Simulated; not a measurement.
The input, for the program:

```yaml
crystal:
  periodic: [false, false, false]
  atoms:
    - {symbol: Ga, position_ang: [0.000000, 0.000000, -1.788100]}
    - {symbol: S, position_ang: [0.000000, 0.000000, 1.657200]}
    - {symbol: N, position_ang: [0.000000, 0.000000, 0.130900]}
basis:
  gaussian: {orbitals: cc-pVDZ}
total_charge: 1
magnetization: {spin_polarized: false, initial_magnetization: 1}
correlation: {method: ccsdt_q, electrons: outside_noble_gas}
```

```sh
$ dft run in.yaml --threads 1 --pin off --events-out ev --progress --plain --max-ram 2393MiB
```

Output:

```
1144 factors; integrals over basis functions are off by at most 1.5e-7 eV
mean field evaluation 1: about -64619.2073 eV, gradient 4.4e1 eV
mean field evaluation 2: about -64619.2191 eV, gradient 4.4e1 eV
mean field evaluation 4: about -64623.8517 eV, gradient 4.5e0 eV
mean field evaluation 8: about -64623.9454 eV, gradient 2.1e-1 eV
mean field evaluation 16: about -64616.4998 eV, gradient 5.3e1 eV
mean field evaluation 32: about -64619.4425 eV, gradient 2.0e1 eV
mean field evaluation 64: about -64621.7686 eV, gradient 9.8e-2 eV
mean field evaluation 96: about -64621.7687 eV, gradient 3.0e-3 eV
mean field evaluation 128: about -64616.3048 eV, gradient 7.2e-4 eV
mean field evaluation 160: about -64623.9471 eV, gradient 1.5e-4 eV
...
mean field -64623.94707182 eV, -2374.8862512048 hartree, gradient 5.9e-6 eV, S^2 0.750000; 7 other end points of the search recorded, 0 dependent functions left out
...
determinant -64623.94707182 eV, -2374.8862512048 hartree, with singles and doubles -64633.55098501 eV, -2375.2391885047 hartree
determinant -64621.76870562 eV, -2374.8061977234 hartree, with singles and doubles -64631.05571224 eV, -2375.1474889217 hartree
20 core orbitals not correlated, not the lowest: weight in the atoms' cores, before any rotation towards them, 0.751 or more for the frozen orbitals, at most 0.241 for the correlated occupied ones
reference -64623.94707182 eV, -2374.8862512048 hartree; 7, 6 occupied and 32, 33 virtual orbitals, 1144 factors
second order -9.13984564 eV of doubles, -0.11458260 eV of singles
...
cycle  10  -10.05916796 eV  change   -2.2e-4 eV  update   1.8e-4
cycle  11  -10.05911179 eV  change    5.6e-5 eV  update   1.2e-4
cycle  12  -10.05904340 eV  change    6.8e-5 eV  update   7.8e-5
cycle  13  -10.05912923 eV  change   -8.6e-5 eV  update   4.2e-5
cycle  14  -10.05908122 eV  change    4.8e-5 eV  update   2.4e-5
cycle  15  -10.05910575 eV  change   -2.5e-5 eV  update   1.3e-5
cycle  16  -10.05911298 eV  change   -7.2e-6 eV  update   7.3e-6
cycle  17  -10.05911168 eV  change    1.3e-6 eV  update   4.0e-6
cycle  18  -10.05911675 eV  change   -5.1e-6 eV  update   2.1e-6
cycle  19  -10.05911718 eV  change   -4.3e-7 eV  update   1.1e-6
perturbative correction -0.06822835 eV, -0.0025073455 hartree
Total energy: -64634.07441735 eV, -2375.2584242883 hartree
```

Ran on 1 thread of AMD EPYC 9B14, shared host: 38 s wall, 0.59 GiB peak host memory.
